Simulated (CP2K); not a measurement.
# AM1 run of CH7AlSi (SMILES [CH3][AlH][SiH3])

Aim: the energy change on altering one bond length of CH7AlSi at AM1, from 2 runs. 

Program for the calculation: CP2K 2026.2.

2 further runs of the same task are left out: 2 set aside as unsound or not needed.

### 1 The structure to begin with

The species is CH7AlSi (10 atoms), meant as a singlet with charge 0. As SMILES, `[CH3][AlH][SiH3]`. The coordinates come from a PBE0-D4/def2-TZVP relaxation.

Bond lengths: C1–Al2 1.953 Å, Al2–Si3 2.461 Å, C1–H4 1.096 Å, C1–H5 1.092 Å, C1–H6 1.096 Å, Al2–H7 1.593 Å, Si3–H8 1.494 Å, Si3–H9 1.494 Å, Si3–H10 1.490 Å. Some angles: C1–Al2–Si3 120.6°, C1–Al2–H7 118.9°, Si3–Al2–H7 120.4°, Al2–C1–H4 110.5°, Al2–C1–H5 113.7°, Al2–C1–H6 110.2°, Al2–Si3–H8 110.9°, Al2–Si3–H9 110.7°, Al2–Si3–H10 114.1°, H4–C1–H5 108.0°.

### 2 A single-point energy at AM1

job.inp

```
&GLOBAL
   PROJECT job
   RUN_TYPE ENERGY
   PRINT_LEVEL MEDIUM
&END
&FORCE_EVAL
   METHOD QUICKSTEP
   &DFT
      CHARGE 0
      MULTIPLICITY 1
      &QS
         METHOD AM1
         EPS_DEFAULT 1.0E-10
         &SE
            &COULOMB
               CUTOFF [angstrom] 50
               RC_RANGE [angstrom] 0
            &END
            &EXCHANGE
               CUTOFF [angstrom] 50
               RC_RANGE [angstrom] 0
            &END
         &END
      &END
      &POISSON
         PERIODIC NONE
         POISSON_SOLVER ANALYTIC
      &END
      &SCF
         SCF_GUESS ATOMIC
         EPS_SCF 1.0E-06
         MAX_SCF 40
         &OT ON
            MINIMIZER DIIS
            PRECONDITIONER FULL_ALL
         &END
         &OUTER_SCF
            EPS_SCF 1.0E-06
            MAX_SCF 8
         &END
      &END
      &PRINT
         &MOMENTS
            PERIODIC F
            REFERENCE COM
            MAX_MOMENT 1
         &END
         &MO_CUBES
            NLUMO 3
            NHOMO -1
            WRITE_CUBE F
         &END
         &HIRSHFELD OFF
         &END
      &END
   &END
   &SUBSYS
      &CELL
         ABC [angstrom] 16.6 16.4 16.3
         PERIODIC NONE
      &END
      &COORD
         C     -1.428400     0.967200    -0.792400
         Al     0.409100     0.309500    -0.720900
         Si     1.161700    -1.107300     1.145400
         H     -1.909200     0.659300    -1.727500
         H     -2.050600     0.624100     0.036600
         H     -1.438000     2.063000    -0.790400
         H      1.416900     0.709200    -1.887700
         H      0.334900    -2.347600     1.241000
         H      1.000200    -0.395000     2.448500
         H      2.586600    -1.533600     1.050400
      &END
      &TOPOLOGY
         &CENTER_COORDINATES
         &END
      &END
   &END
&END
```

Command:

```sh
$ OMP_NUM_THREADS=1 cp2k.psmp -i job.inp -o job.out
```

The program printed:

```text
CP2K| version string:                                       CP2K version 2026.2
[...]
 GLOBAL| Method name                                                        CP2K
[...]
 GLOBAL| Run type                                                         ENERGY
[...]
                             - Atoms:                                         10
[...]
                             - Spherical basis functions:                     19
[...]
 Number of electrons:                                                         18
[...]
     1 OT DIIS     0.15E+00    0.0     0.42599913        -9.7654313412 -9.77E+00
[...]
     9 OT DIIS     0.15E+00    0.0     0.00000066       -13.1062701531 -3.56E-10
  *** SCF run converged in     9 steps ***
  Core-core repulsion energy [eV]:                            697.24631949871491
  Core Hamiltonian energy [eV]:                              -504.63099217741620
  Two-electron integral energy [eV]:                        -1098.51015077010879
  Electronic energy [eV]:                                   -1053.88606756247077
  Total energy [eV]:                                         -356.63974806375575
  Atomic reference energy [eV]:                               357.38657310583818
  Heat of formation [kcal/mol]:                                17.22219596951242
[...]
 SE_DIPOLE| Moment [Debye]          0.48217229      -0.33223722       0.26636496
 SE_DIPOLE| Derivative [a.u.]       0.00000000       0.00000000       0.00000000
 *** WARNING in qs_scf_post_se.F:140 :: Printing of MO cube files not ***
 *** implemented for Semi-Empirical method.                           ***
 ENERGY| Total FORCE_EVAL ( QS ) energy [hartree]            -13.106270153100912
[...]
```

It took 2.1 s on 1 thread of Intel Xeon at 2.70GHz, shared host; peak memory 0.19 GiB.

### 3 The distorted shape at the same level

qs.inp

```
&GLOBAL
    PROJECT_NAME qs
    RUN_TYPE ENERGY
    PRINT_LEVEL MEDIUM
&END

&FORCE_EVAL
    METHOD QS
    &DFT
        CHARGE 0
        MULTIPLICITY 1
        &QS
            METHOD AM1
            EPS_DEFAULT 1.0E-10
            &SE
                &COULOMB
                    CUTOFF [angstrom] 50
                    RC_RANGE [angstrom] 0
                &END
                &EXCHANGE
                    CUTOFF [angstrom] 50
                    RC_RANGE [angstrom] 0
                &END
            &END
        &END
        &POISSON
            PERIODIC NONE
            POISSON_SOLVER ANALYTIC
        &END
        # self-consistent field
        &SCF
            SCF_GUESS ATOMIC
            EPS_SCF 1.0E-06
            MAX_SCF 40
            &OT ON
                MINIMIZER DIIS
                PRECONDITIONER FULL_ALL
            &END
            &OUTER_SCF
                EPS_SCF 1.0E-06
                MAX_SCF 8
            &END
        &END
        # extra output
        &PRINT
            &MOMENTS
                PERIODIC F
                REFERENCE COM
                MAX_MOMENT 1
            &END
            &MO_CUBES
                NLUMO 3
                NHOMO -1
                WRITE_CUBE F
            &END
            &HIRSHFELD OFF
            &END
        &END
    &END
    &SUBSYS
        # vacuum box
        &CELL
            ABC [angstrom] 16.6 16.4 16.7
            PERIODIC NONE
        &END
        &COORD
            C     -1.379947     0.753499    -1.183350
            Al     0.457553     0.095799    -1.111850
            Si     1.210153    -1.321001     0.754450
            H     -1.860747     0.445599    -2.118450
            H     -2.002147     0.410399    -0.354350
            H     -1.389547     1.849299    -1.181350
            H      1.465353     0.495499    -2.278650
            H      0.383353    -2.561301     0.850050
            H      1.000200    -0.395000     2.448500
            H      2.635053    -1.747301     0.659450
        &END
        &TOPOLOGY
            &CENTER_COORDINATES
            &END
        &END
    &END
&END
```

Command:

```sh
$ OMP_NUM_THREADS=1 cp2k.psmp -i qs.inp -o qs.out
```

The program printed:

```text
CP2K| version string:                                       CP2K version 2026.2
[...]
 GLOBAL| Method name                                                        CP2K
[...]
 GLOBAL| Run type                                                         ENERGY
[...]
                             - Atoms:                                         10
[...]
                             - Spherical basis functions:                     19
[...]
 Number of electrons:                                                         18
[...]
     1 OT DIIS     0.15E+00    0.0     0.42359322        -9.7277267687 -9.73E+00
[...]
     9 OT DIIS     0.15E+00    0.0     0.00000036       -13.0619518042 -5.69E-11
  *** SCF run converged in     9 steps ***
  Core-core repulsion energy [eV]:                            688.28912013941806
  Core Hamiltonian energy [eV]:                              -504.88631773441438
  Two-electron integral energy [eV]:                        -1077.67317372949469
  Electronic energy [eV]:                                   -1043.72290459916167
  Total energy [eV]:                                         -355.43378445974366
  Atomic reference energy [eV]:                               357.38657310583818
  Heat of formation [kcal/mol]:                                45.03237954675843
[...]
 SE_DIPOLE| Moment [Debye]          0.49100022      -0.38225191       0.11835489
 SE_DIPOLE| Derivative [a.u.]       0.00000000       0.00000000       0.00000000
 *** WARNING in qs_scf_post_se.F:140 :: Printing of MO cube files not ***
 *** implemented for Semi-Empirical method.                           ***
 ENERGY| Total FORCE_EVAL ( QS ) energy [hartree]            -13.061951804193363
[...]
```

It took 1.6 s on 1 thread of Intel Xeon at 2.70GHz, shared host; peak memory 0.19 GiB.

### 4 Outcome

Level: AM1.

| quantity | value |
| --- | --- |
| first shape: total energy | -13.10627 Eh |
| first shape: dipole moment | 0.64 D |
| first shape: heat of formation | 17.2 kcal/mol |
| distorted shape: total energy | -13.06195 Eh |
| distorted shape: dipole moment | 0.63 D |
| distorted shape: heat of formation | 45.0 kcal/mol |
| energy change with the Si3–H9 bond stretched from 1.494 to 1.942 Å | 1.206 eV |

In words: With the Si3–H9 bond stretched from 1.494 to 1.942 Å the energy rises by 1.21 eV (116 kJ/mol). The first shape isn't relaxed at this level, so the change isn't measured from a minimum.
